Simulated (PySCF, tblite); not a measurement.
# C3H3NO: diradical character, part 3 of 4

tblite 0.8.0 and PySCF 2.14.0. Atoms count from 0.

## Step 12: Diradical character: HSE06/def2-SVP, geometry of multiplicity 3

What the job is given:

```
{"job": {"kind": "bs", "xc": "HSE06", "basis": "def2-SVP", "rks": true, "grid": 1}, "charge": 0, "high_spin_multiplicity": 3}
C     -1.265025     0.208333    -0.052796
O     -0.252526    -0.272184     0.833355
C      0.846214    -0.735184     0.314608
C      2.077939    -0.237715     0.043315
N      3.186690     0.059420    -0.243639
H     -0.890979     1.075772    -0.618377
H     -1.573563    -0.586718    -0.747386
H     -2.110534     0.507101     0.577189
```

Method: HSE06/def2-SVP high-spin, broken-symmetry and restricted single points, gas phase.

What it wrote:

```text
high-spin state, multiplicity 3
final grid: 33256 points
cycle   1  E = -245.4150357168  dE =  6.934e-01  |g| = 3.901e-01  |ddm| = 2.365e+00
cycle   2  E = -245.0377874165  dE =  3.772e-01  |g| = 9.370e-01  |ddm| = 1.287e+00
cycle   3  E = -245.4876391270  dE = -4.499e-01  |g| = 1.404e-01  |ddm| = 9.107e-01
cycle   4  E = -245.4939594881  dE = -6.320e-03  |g| = 8.891e-02  |ddm| = 2.006e-01
cycle   5  E = -245.4976992503  dE = -3.740e-03  |g| = 1.274e-02  |ddm| = 9.965e-02
cycle   6  E = -245.4979269042  dE = -2.277e-04  |g| = 7.113e-03  |ddm| = 2.839e-02
cycle   7  E = -245.4979848604  dE = -5.796e-05  |g| = 4.182e-03  |ddm| = 1.583e-02
cycle   8  E = -245.4980053592  dE = -2.050e-05  |g| = 1.549e-03  |ddm| = 8.565e-03
cycle   9  E = -245.4980099540  dE = -4.595e-06  |g| = 7.663e-04  |ddm| = 4.520e-03
cycle  10  E = -245.4980109353  dE = -9.813e-07  |g| = 3.218e-04  |ddm| = 2.473e-03
cycle  11  E = -245.4980110258  dE = -9.053e-08  |g| = 1.374e-04  |ddm| = 8.222e-04
cycle  12  E = -245.4980110725  dE = -4.665e-08  |g| = 1.166e-04  |ddm| = 2.247e-04
cycle  13  E = -245.4980110808  dE = -8.330e-09  |g| = 2.318e-05  |ddm| = 1.907e-04
converged SCF energy = -245.4980110808

broken-symmetry state, M_S = 0, start: spins of the second site flipped
final grid: 33256 points
cycle   1  E = -245.4807110920  dE = -5.067e-03  |g| = 2.524e-02  |ddm| = 2.002e-01
cycle   2  E = -245.4804527988  dE =  2.583e-04  |g| = 4.446e-02  |ddm| = 9.755e-02
cycle   3  E = -245.4813127137  dE = -8.599e-04  |g| = 1.099e-02  |ddm| = 4.611e-02
cycle   4  E = -245.4813502452  dE = -3.753e-05  |g| = 1.220e-02  |ddm| = 1.719e-02
cycle   5  E = -245.4814325958  dE = -8.235e-05  |g| = 1.160e-03  |ddm| = 1.501e-02
cycle   6  E = -245.4814348377  dE = -2.242e-06  |g| = 6.947e-04  |ddm| = 3.371e-03
cycle   7  E = -245.4814353331  dE = -4.954e-07  |g| = 3.321e-04  |ddm| = 1.363e-03
cycle   8  E = -245.4814354688  dE = -1.357e-07  |g| = 1.310e-04  |ddm| = 7.398e-04
cycle   9  E = -245.4814355495  dE = -8.071e-08  |g| = 9.250e-05  |ddm| = 8.263e-04
cycle  10  E = -245.4814355971  dE = -4.757e-08  |g| = 7.819e-05  |ddm| = 6.631e-04
cycle  11  E = -245.4814356563  dE = -5.917e-08  |g| = 7.277e-05  |ddm| = 8.761e-04
cycle  12  E = -245.4814356870  dE = -3.074e-08  |g| = 7.047e-05  |ddm| = 4.685e-04
cycle  13  E = -245.4814357026  dE = -1.557e-08  |g| = 7.126e-05  |ddm| = 2.372e-04
cycle  14  E = -245.4814357101  dE = -7.529e-09  |g| = 7.114e-05  |ddm| = 1.142e-04
converged SCF energy = -245.4814357101

<S^2> high spin = 2.0425, broken symmetry = 1.0193
E(HS) - E(BS) = -3637.87 cm-1
J_noodleman = 3637.87 cm-1
J_unprojected = 1818.94 cm-1
J_yamaguchi = 3555.47 cm-1

restricted closed-shell singlet
final grid: 33256 points
cycle   1  E = -245.3835766261  dE =  5.542e-02  |g| = 5.142e-01  |ddm| = 1.029e+00
cycle   2  E = -244.7304481198  dE =  6.531e-01  |g| = 1.566e+00  |ddm| = 2.106e+00
cycle   3  E = -245.4534558589  dE = -7.230e-01  |g| = 1.021e-01  |ddm| = 1.532e+00
cycle   4  E = -245.4535276276  dE = -7.177e-05  |g| = 9.956e-02  |ddm| = 2.409e-01
cycle   5  E = -245.4555087260  dE = -1.981e-03  |g| = 1.536e-02  |ddm| = 1.369e-01
cycle   6  E = -245.4555529687  dE = -4.424e-05  |g| = 6.045e-03  |ddm| = 2.644e-02
cycle   7  E = -245.4555600177  dE = -7.049e-06  |g| = 1.537e-03  |ddm| = 5.689e-03
cycle   8  E = -245.4555607759  dE = -7.582e-07  |g| = 4.076e-04  |ddm| = 2.770e-03
cycle   9  E = -245.4555608887  dE = -1.127e-07  |g| = 1.349e-04  |ddm| = 2.004e-03
cycle  10  E = -245.4555609277  dE = -3.906e-08  |g| = 8.649e-05  |ddm| = 1.384e-03
cycle  11  E = -245.4555610156  dE = -8.786e-08  |g| = 6.855e-05  |ddm| = 1.914e-03
cycle  12  E = -245.4555610215  dE = -5.934e-09  |g| = 1.170e-05  |ddm| = 1.057e-03
converged SCF energy = -245.4555610215
```

It took 11 s on 1 thread of Arm Neoverse V2, shared host.

Key values:

```
                                                                           quantity          value
                                                                      J (Yamaguchi)      3555 cm⁻¹
                                                      low less high spin, projected  20.8 kcal/mol
closed shell less high spin (no spin gap: the broken-symmetry state lies far lower)  26.6 kcal/mol
```

## Step 13: Diradical character: wB79X/def2-SVP, geometry of multiplicity 3

The job, as its differences from that of step 12:

```diff
@@ -1,2 +1,2 @@
-{"job": {"kind": "bs", "xc": "HSE06", "basis": "def2-SVP", "rks": true, "grid": 1}, "charge": 0, "high_spin_multiplicity": 3}
+{"job": {"kind": "bs", "xc": "wB79X", "basis": "def2-SVP", "rks": true, "grid": 1}, "charge": 0, "high_spin_multiplicity": 3}
 C     -1.265025     0.208333    -0.052796
```

Method: wB79X/def2-SVP high-spin, broken-symmetry and restricted single points, gas phase.

What it wrote:

```text
KeyError: "LibXCFunctional: name 'WB79X' not found."
```

It took 0.1 s on 1 thread of Arm Neoverse V2, shared host.

Diagnosis: No functional is called wB79X: the name is misspelt. The remedy is to type the name correctly.

## Step 14: Diradical character: CASSCF and SC-NEVPT2/def2-SVP (2,2), geometry of multiplicity 1

What the job is given:

```
{"job": {"kind": "cas", "basis": "def2-SVP", "active": "magnetic"}, "charge": 0, "high_spin_multiplicity": 3}
C     -1.341661     0.248717    -0.024154
O      0.062310     0.358728     0.213263
C      0.805153    -0.603171    -0.207621
C      2.187014    -0.348041     0.102714
N      3.342663    -0.344587     0.244424
H     -1.644668     1.120156    -0.619498
H     -1.547668    -0.690690    -0.554183
H     -1.844926     0.277713     0.951324
```

With the program's defaults for keys left out, this is: CASSCF and SC-NEVPT2/def2-SVP spin states, gas phase.

What it wrote:

```text
start orbitals: natural orbitals of the high-spin HF determinant (converged)
active space: 2 electrons in 2 orbitals, 17 closed; orbitals optimised for multiplicities 3 1
macro   0  E = -244.3277738516  dE =  0.000e+00  |g| = 2.706e-01
macro   1  E = -244.3378601066  dE = -1.009e-02  |g| = 1.145e-01
macro   2  E = -244.3397938634  dE = -1.934e-03  |g| = 6.811e-02
macro   3  E = -244.3401751457  dE = -3.813e-04  |g| = 2.837e-02
macro   4  E = -244.3402472487  dE = -7.210e-05  |g| = 9.711e-03
macro   5  E = -244.3402559508  dE = -8.702e-06  |g| = 3.287e-03
macro   6  E = -244.3402574261  dE = -1.475e-06  |g| = 1.694e-03
macro   7  E = -244.3402576514  dE = -2.253e-07  |g| = 4.581e-04
macro   8  E = -244.3402576852  dE = -3.380e-08  |g| = 1.443e-04
CASSCF converged, mean energy = -244.3402576852
2S+1 = 3  root 0  E(CAS) = -244.32179011  E(NEVPT2) = -245.01174590  occupations 1.000 1.000
2S+1 = 1  root 0  E(CAS) = -244.35872526  E(NEVPT2) = -245.06075635  occupations 1.941 0.059
2S+1 = 1  root 1  E(CAS) = -244.22145943  E(NEVPT2) = -244.94894460  occupations 1.000 1.000
2S+1 = 1  root 2  E(CAS) = -244.06141208  E(NEVPT2) = -244.80232391  occupations 1.941 0.059
D(spin-spin) = 0.6200 cm-1, E/D = 0.210
D(spin-orbit) = -0.0245 cm-1, D(total) = 0.5964 cm-1, E/D = 0.218
```

Wall time 1.7 s (1 thread of Arm Neoverse V2, shared host).

Key values:

```
                   quantity           value
low less high spin (NEVPT2)  -30.8 kcal/mol
         diradical index y0            0.06
               zero-field D      0.596 cm⁻¹
```

## Step 15: Diradical character: CASSCF and SC-NEVPT2/def2-SVP (6,6), geometry of multiplicity 1

The job, as its differences from that of step 14:

```diff
@@ -1,2 +1,2 @@
-{"job": {"kind": "cas", "basis": "def2-SVP", "active": "magnetic"}, "charge": 0, "high_spin_multiplicity": 3}
+{"job": {"kind": "cas", "basis": "def2-SVP", "active": "natural", "max": 8}, "charge": 0, "high_spin_multiplicity": 3}
 C     -1.341661     0.248717    -0.024154
```

With the program's defaults for keys left out, this is: CASSCF and SC-NEVPT2/def2-SVP spin states, gas phase.

What it wrote:

```text
start orbitals: natural orbitals of the high-spin HF determinant (converged)
active space: 6 electrons in 6 orbitals, 15 closed; orbitals optimised for multiplicities 3 1
macro   0  E = -244.4164144932  dE =  0.000e+00  |g| = 2.342e-01
macro   1  E = -244.4248501094  dE = -8.436e-03  |g| = 6.603e-02
macro   2  E = -244.4257199277  dE = -8.698e-04  |g| = 4.360e-02
macro   3  E = -244.4258290702  dE = -1.091e-04  |g| = 1.109e-02
macro   4  E = -244.4258428260  dE = -1.376e-05  |g| = 2.992e-03
macro   5  E = -244.4258450248  dE = -2.199e-06  |g| = 1.107e-03
macro   6  E = -244.4258452614  dE = -2.367e-07  |g| = 4.565e-04
macro   7  E = -244.4258453059  dE = -4.443e-08  |g| = 1.280e-04
CASSCF converged, mean energy = -244.4258453059
2S+1 = 3  root 0  E(CAS) = -244.40780355  E(NEVPT2) = -245.00606462  occupations 1.936 1.930 1.003 1.002 0.068 0.062
2S+1 = 3  root 1  E(CAS) = -244.21719368  E(NEVPT2) = -244.86388808  occupations 1.947 1.870 1.055 0.927 0.147 0.054
2S+1 = 1  root 0  E(CAS) = -244.44388706  E(NEVPT2) = -245.05408372  occupations 1.949 1.927 1.925 0.087 0.068 0.043
2S+1 = 1  root 1  E(CAS) = -244.31549287  E(NEVPT2) = -244.95037341  occupations 1.932 1.930 1.005 1.004 0.065 0.064
2S+1 = 1  root 2  E(CAS) = -244.20106211  E(NEVPT2) = -244.84372887  occupations 1.737 1.597 1.215 1.135 0.185 0.131
D(spin-spin) = 0.6268 cm-1, E/D = 0.216
D(spin-orbit) = -0.0530 cm-1, D(total) = 0.5763 cm-1, E/D = 0.233
```

Run time: 1.4 s. Hardware: 1 thread of Arm Neoverse V2, shared host.

In short:

```
                   quantity           value
low less high spin (NEVPT2)  -30.1 kcal/mol
         diradical index y0            0.09
               zero-field D      0.576 cm⁻¹
```

## Step 16: Diradical character: CASSCF and SC-NEVPT2/def2-SVP (4,4), geometry of multiplicity 1

The job, as its differences from that of step 15:

```diff
@@ -1,2 +1,2 @@
-{"job": {"kind": "cas", "basis": "def2-SVP", "active": "natural", "max": 8}, "charge": 0, "high_spin_multiplicity": 3}
+{"job": {"kind": "cas", "basis": "def2-SVP", "active": "natural", "max": 4, "thr": 0.006, "orbitals": "high"}, "charge": 0, "high_spin_multiplicity": 3}
 C     -1.341661     0.248717    -0.024154
```

With the program's defaults for keys left out, this is: CASSCF and SC-NEVPT2/def2-SVP spin states, gas phase.

What it wrote:

```text
start orbitals: natural orbitals of the high-spin HF determinant (converged)
active space: 4 electrons in 4 orbitals, 16 closed; orbitals optimised for multiplicities 3
macro   0  E = -244.3503208023  dE =  0.000e+00  |g| = 1.073e-01
macro   1  E = -244.3554867347  dE = -5.166e-03  |g| = 5.367e-02
macro   2  E = -244.3572019007  dE = -1.715e-03  |g| = 2.649e-02
macro   3  E = -244.3573630865  dE = -1.612e-04  |g| = 1.139e-02
macro   4  E = -244.3574203485  dE = -5.726e-05  |g| = 3.932e-03
macro   5  E = -244.3574245606  dE = -4.212e-06  |g| = 2.007e-03
macro   6  E = -244.3574276980  dE = -3.137e-06  |g| = 1.669e-03
macro   7  E = -244.3574290242  dE = -1.326e-06  |g| = 1.430e-03
macro   8  E = -244.3574301663  dE = -1.142e-06  |g| = 8.107e-04
macro   9  E = -244.3574310205  dE = -8.542e-07  |g| = 7.891e-04
macro  10  E = -244.3574323532  dE = -1.333e-06  |g| = 1.381e-03
macro  11  E = -244.3574344998  dE = -2.147e-06  |g| = 2.130e-03
macro  12  E = -244.3574374917  dE = -2.992e-06  |g| = 2.401e-03
macro  13  E = -244.3574400039  dE = -2.512e-06  |g| = 1.685e-03
macro  14  E = -244.3574410448  dE = -1.041e-06  |g| = 6.674e-04
macro  15  E = -244.3574411773  dE = -1.325e-07  |g| = 3.677e-04
macro  16  E = -244.3574412511  dE = -7.383e-08  |g| = 1.064e-04
CASSCF converged, mean energy = -244.3574412511
2S+1 = 3  root 0  E(CAS) = -244.35744125  E(NEVPT2) = -245.00905042  occupations 1.928 1.002 1.000 0.070
2S+1 = 3  root 1  E(CAS) = -244.13208121  E(NEVPT2) = -244.81342277  occupations 1.611 1.014 0.999 0.376
2S+1 = 1  root 0  E(CAS) = -244.37169989  E(NEVPT2) = -245.05462456  occupations 1.946 1.925 0.065 0.064
2S+1 = 1  root 1  E(CAS) = -244.26280921  E(NEVPT2) = -244.94606889  occupations 1.926 1.002 1.000 0.072
2S+1 = 1  root 2  E(CAS) = -244.13686261  E(NEVPT2) = -244.81512756  occupations 1.614 1.025 1.000 0.361
D(spin-spin) = 0.6578 cm-1, E/D = 0.192
D(spin-orbit) = -0.0481 cm-1, D(total) = 0.6124 cm-1, E/D = 0.205
```

Run time: 1.1 s. Hardware: 1 thread of Arm Neoverse V2, shared host.

J and the spin gap of this run are not to be taken as properties: the orbitals were optimised for multiplicity 3 alone, so the other state lies too high.

## Step 17: Diradical character: HF/def2-SVP, geometry of multiplicity 1

The job, as its differences from that of step 16:

```diff
@@ -1,2 +1,2 @@
-{"job": {"kind": "cas", "basis": "def2-SVP", "active": "natural", "max": 4, "thr": 0.006, "orbitals": "high"}, "charge": 0, "high_spin_multiplicity": 3}
+{"job": {"kind": "bs", "xc": "HF", "basis": "def2-SVP", "rks": true, "grid": 1}, "charge": 0, "high_spin_multiplicity": 3}
 C     -1.341661     0.248717    -0.024154
```

Level: HF/def2-SVP high-spin, broken-symmetry and restricted single points, gas phase.

What it wrote:

```text
high-spin state, multiplicity 3
final grid: 71944 points
cycle   1  E = -244.1376650412  dE =  9.451e-01  |g| = 5.082e-01  |ddm| = 2.298e+00
cycle   2  E = -244.2416576912  dE = -1.040e-01  |g| = 4.028e-01  |ddm| = 7.985e-01
cycle   3  E = -244.3202537449  dE = -7.860e-02  |g| = 9.709e-02  |ddm| = 3.596e-01
cycle   4  E = -244.3317413989  dE = -1.149e-02  |g| = 4.980e-02  |ddm| = 1.527e-01
cycle   5  E = -244.3358287682  dE = -4.087e-03  |g| = 2.557e-02  |ddm| = 1.029e-01
cycle   6  E = -244.3373574843  dE = -1.529e-03  |g| = 1.733e-02  |ddm| = 5.734e-02
cycle   7  E = -244.3381623704  dE = -8.049e-04  |g| = 1.254e-02  |ddm| = 4.011e-02
cycle   8  E = -244.3388122683  dE = -6.499e-04  |g| = 1.044e-02  |ddm| = 3.581e-02
cycle   9  E = -244.3395526492  dE = -7.404e-04  |g| = 7.943e-03  |ddm| = 5.033e-02
cycle  10  E = -244.3401454593  dE = -5.928e-04  |g| = 4.330e-03  |ddm| = 6.467e-02
cycle  11  E = -244.3402798641  dE = -1.344e-04  |g| = 1.961e-03  |ddm| = 3.293e-02
cycle  12  E = -244.3402981939  dE = -1.833e-05  |g| = 1.135e-03  |ddm| = 9.232e-03
cycle  13  E = -244.3403043120  dE = -6.118e-06  |g| = 6.086e-04  |ddm| = 5.163e-03
cycle  14  E = -244.3403060063  dE = -1.694e-06  |g| = 2.998e-04  |ddm| = 3.014e-03
cycle  15  E = -244.3403063135  dE = -3.072e-07  |g| = 1.466e-04  |ddm| = 1.175e-03
cycle  16  E = -244.3403063655  dE = -5.198e-08  |g| = 8.855e-05  |ddm| = 4.194e-04
cycle  17  E = -244.3403063825  dE = -1.702e-08  |g| = 3.948e-05  |ddm| = 2.387e-04
cycle  18  E = -244.3403063860  dE = -3.443e-09  |g| = 2.172e-05  |ddm| = 1.122e-04
converged SCF energy = -244.3403063860

broken-symmetry state, M_S = 0, start: spins of the second site flipped
final grid: 33256 points
cycle   1  E = -244.2927970024  dE = -1.531e-02  |g| = 5.047e-02  |ddm| = 2.632e-01
cycle   2  E = -244.2958456314  dE = -3.049e-03  |g| = 2.804e-02  |ddm| = 1.154e-01
cycle   3  E = -244.2971706876  dE = -1.325e-03  |g| = 2.087e-02  |ddm| = 6.497e-02
cycle   4  E = -244.2979027687  dE = -7.321e-04  |g| = 1.258e-02  |ddm| = 4.045e-02
cycle   5  E = -244.2984807486  dE = -5.780e-04  |g| = 8.539e-03  |ddm| = 3.941e-02
cycle   6  E = -244.2987791107  dE = -2.984e-04  |g| = 6.506e-03  |ddm| = 2.885e-02
cycle   7  E = -244.2990465695  dE = -2.675e-04  |g| = 5.620e-03  |ddm| = 3.404e-02
cycle   8  E = -244.2991631932  dE = -1.166e-04  |g| = 5.798e-03  |ddm| = 1.739e-02
cycle   9  E = -244.2990269090  dE =  1.363e-04  |g| = 5.113e-03  |ddm| = 2.570e-02
cycle  10  E = -244.2989193769  dE =  1.075e-04  |g| = 4.041e-03  |ddm| = 4.427e-02
cycle  11  E = -244.2989658857  dE = -4.651e-05  |g| = 3.596e-03  |ddm| = 1.846e-02
cycle  12  E = -244.2990429477  dE = -7.706e-05  |g| = 3.286e-03  |ddm| = 1.524e-02
cycle  13  E = -244.2991988003  dE = -1.559e-04  |g| = 2.647e-03  |ddm| = 3.432e-02
cycle  14  E = -244.2993103768  dE = -1.116e-04  |g| = 1.953e-03  |ddm| = 3.411e-02
cycle  15  E = -244.2993653983  dE = -5.502e-05  |g| = 1.350e-03  |ddm| = 2.780e-02
cycle  16  E = -244.2993816385  dE = -1.624e-05  |g| = 8.427e-04  |ddm| = 1.340e-02
cycle  17  E = -244.2993867449  dE = -5.106e-06  |g| = 5.130e-04  |ddm| = 9.696e-03
cycle  18  E = -244.2993881733  dE = -1.428e-06  |g| = 3.879e-04  |ddm| = 3.429e-03
cycle  19  E = -244.2993885232  dE = -3.499e-07  |g| = 3.923e-04  |ddm| = 8.455e-04
cycle  20  E = -244.2993886772  dE = -1.540e-07  |g| = 4.010e-04  |ddm| = 4.059e-04
cycle  21  E = -244.2993880205  dE =  6.567e-07  |g| = 3.330e-04  |ddm| = 1.961e-03
cycle  22  E = -244.2993874092  dE =  6.114e-07  |g| = 1.994e-04  |ddm| = 3.174e-03
cycle  23  E = -244.2993873145  dE =  9.467e-08  |g| = 8.720e-05  |ddm| = 2.051e-03
cycle  24  E = -244.2993873004  dE =  1.405e-08  |g| = 4.488e-05  |ddm| = 7.876e-04
cycle  25  E = -244.2993873072  dE = -6.720e-09  |g| = 3.370e-05  |ddm| = 1.960e-04
converged SCF energy = -244.2993873072

<S^2> high spin = 2.2285, broken symmetry = 1.1203
E(HS) - E(BS) = -8980.70 cm-1
J_noodleman = 8980.70 cm-1
J_unprojected = 4490.35 cm-1
J_yamaguchi = 8103.67 cm-1

restricted closed-shell singlet
final grid: 33256 points
cycle   1  E = -244.3497787048  dE = -2.068e-02  |g| = 1.121e-01  |ddm| = 7.819e-01
cycle   2  E = -244.3520231976  dE = -2.244e-03  |g| = 8.401e-02  |ddm| = 1.859e-01
cycle   3  E = -244.3536423807  dE = -1.619e-03  |g| = 1.878e-02  |ddm| = 8.153e-02
cycle   4  E = -244.3538208830  dE = -1.785e-04  |g| = 8.199e-03  |ddm| = 4.095e-02
cycle   5  E = -244.3538800816  dE = -5.920e-05  |g| = 3.245e-03  |ddm| = 2.235e-02
cycle   6  E = -244.3538884208  dE = -8.339e-06  |g| = 1.589e-03  |ddm| = 6.599e-03
cycle   7  E = -244.3538910155  dE = -2.595e-06  |g| = 6.634e-04  |ddm| = 4.727e-03
cycle   8  E = -244.3538918591  dE = -8.436e-07  |g| = 2.976e-04  |ddm| = 2.431e-03
cycle   9  E = -244.3538920194  dE = -1.603e-07  |g| = 8.233e-05  |ddm| = 1.210e-03
cycle  10  E = -244.3538920269  dE = -7.495e-09  |g| = 2.655e-05  |ddm| = 2.669e-04
converged SCF energy = -244.3538920269
```

Wall time 1.3 s (1 thread of Arm Neoverse V2, shared host).

The high-spin determinant is itself spin-contaminated (⟨S²⟩ 2.23 against 2.00), which the projection doesn't allow for.

J and the spin gap of this run are not to be taken as properties: a closed-shell solution lies below the broken-symmetry one.

In short:

```
                   quantity          value
closed shell less high spin  -8.5 kcal/mol
```

## Step 18: Diradical character: PBE/def2-SVP, geometry of multiplicity 1

The job, as its differences from that of step 17:

```diff
@@ -1,2 +1,2 @@
-{"job": {"kind": "bs", "xc": "HF", "basis": "def2-SVP", "rks": true, "grid": 1}, "charge": 0, "high_spin_multiplicity": 3}
+{"job": {"kind": "bs", "xc": "PBE", "basis": "def2-SVP", "rks": true, "grid": 1}, "charge": 0, "high_spin_multiplicity": 3}
 C     -1.341661     0.248717    -0.024154
```

Level: PBE/def2-SVP high-spin, broken-symmetry and restricted single points, gas phase.

What it wrote:

```text
high-spin state, multiplicity 3
final grid: 33256 points
cycle   1  E = -245.4324450226  dE = -3.895e-02  |g| = 1.857e-01  |ddm| = 5.847e-01
cycle   2  E = -245.3907060505  dE =  4.174e-02  |g| = 3.846e-01  |ddm| = 4.335e-01
cycle   3  E = -245.4488958427  dE = -5.819e-02  |g| = 4.289e-02  |ddm| = 2.742e-01
cycle   4  E = -245.4492991132  dE = -4.033e-04  |g| = 3.767e-02  |ddm| = 6.308e-02
cycle   5  E = -245.4499010132  dE = -6.019e-04  |g| = 1.635e-02  |ddm| = 3.873e-02
cycle   6  E = -245.4500976249  dE = -1.966e-04  |g| = 5.908e-03  |ddm| = 2.432e-02
cycle   7  E = -245.4501205162  dE = -2.289e-05  |g| = 2.090e-03  |ddm| = 8.502e-03
cycle   8  E = -245.4501235911  dE = -3.075e-06  |g| = 5.493e-04  |ddm| = 3.402e-03
cycle   9  E = -245.4501237232  dE = -1.321e-07  |g| = 3.391e-04  |ddm| = 9.459e-04
cycle  10  E = -245.4501237874  dE = -6.419e-08  |g| = 7.472e-05  |ddm| = 4.581e-04
cycle  11  E = -245.4501237915  dE = -4.100e-09  |g| = 3.341e-05  |ddm| = 1.477e-04
converged SCF energy = -245.4501237915

broken-symmetry state, M_S = 0, start: spins of the second site flipped
final grid: 33256 points
cycle   1  E = -245.4811658386  dE = -4.942e-02  |g| = 1.582e-01  |ddm| = 1.589e+00
cycle   2  E = -245.4348306723  dE =  4.634e-02  |g| = 3.631e-01  |ddm| = 9.332e-01
cycle   3  E = -245.4913822142  dE = -5.655e-02  |g| = 9.279e-02  |ddm| = 4.123e-01
cycle   4  E = -245.4925299253  dE = -1.148e-03  |g| = 8.094e-02  |ddm| = 1.448e-01
cycle   5  E = -245.4953596060  dE = -2.830e-03  |g| = 1.321e-02  |ddm| = 7.969e-02
cycle   6  E = -245.4954396657  dE = -8.006e-05  |g| = 7.106e-03  |ddm| = 4.101e-02
cycle   7  E = -245.4954682571  dE = -2.859e-05  |g| = 1.184e-03  |ddm| = 1.130e-02
cycle   8  E = -245.4954696089  dE = -1.352e-06  |g| = 4.746e-04  |ddm| = 4.429e-03
cycle   9  E = -245.4954700587  dE = -4.498e-07  |g| = 3.162e-04  |ddm| = 2.392e-03
cycle  10  E = -245.4954703235  dE = -2.648e-07  |g| = 1.882e-04  |ddm| = 1.716e-03
cycle  11  E = -245.4954705824  dE = -2.589e-07  |g| = 1.352e-04  |ddm| = 2.398e-03
cycle  12  E = -245.4954707685  dE = -1.861e-07  |g| = 8.653e-05  |ddm| = 2.633e-03
cycle  13  E = -245.4954708391  dE = -7.053e-08  |g| = 1.213e-04  |ddm| = 1.983e-03
cycle  14  E = -245.4954708604  dE = -2.135e-08  |g| = 5.740e-05  |ddm| = 8.950e-04
cycle  15  E = -245.4954708657  dE = -5.286e-09  |g| = 3.953e-05  |ddm| = 5.413e-04
converged SCF energy = -245.4954708657

<S^2> high spin = 2.0087, broken symmetry = 0.0000
E(HS) - E(BS) = 9952.53 cm-1
J_noodleman = -9952.53 cm-1
J_unprojected = -4976.27 cm-1
J_yamaguchi = -4954.77 cm-1

restricted closed-shell singlet
final grid: 33256 points
cycle   1  E = -245.4298848604  dE =  4.902e-02  |g| = 4.920e-01  |ddm| = 1.872e+00
cycle   2  E = -244.7819433424  dE =  6.479e-01  |g| = 1.583e+00  |ddm| = 2.254e+00
cycle   3  E = -245.4786506608  dE = -6.967e-01  |g| = 2.768e-01  |ddm| = 1.432e+00
cycle   4  E = -245.4919736329  dE = -1.332e-02  |g| = 1.279e-01  |ddm| = 3.513e-01
cycle   5  E = -245.4952947692  dE = -3.321e-03  |g| = 2.618e-02  |ddm| = 1.754e-01
cycle   6  E = -245.4954232724  dE = -1.285e-04  |g| = 1.353e-02  |ddm| = 6.558e-02
cycle   7  E = -245.4954701104  dE = -4.684e-05  |g| = 1.721e-03  |ddm| = 1.650e-02
cycle   8  E = -245.4954707752  dE = -6.648e-07  |g| = 5.887e-04  |ddm| = 3.389e-03
cycle   9  E = -245.4954708627  dE = -8.748e-08  |g| = 1.340e-04  |ddm| = 8.009e-04
cycle  10  E = -245.4954708669  dE = -4.193e-09  |g| = 3.368e-05  |ddm| = 2.179e-04
converged SCF energy = -245.4954708669
```

Run time: 7.3 s. Hardware: 1 thread of Arm Neoverse V2, shared host.

The broken-symmetry state collapsed to a closed shell, so its J has no meaning.

In short:

```
                   quantity           value
closed shell less high spin  -28.5 kcal/mol
```

(Part 3 of 4 ends here.)
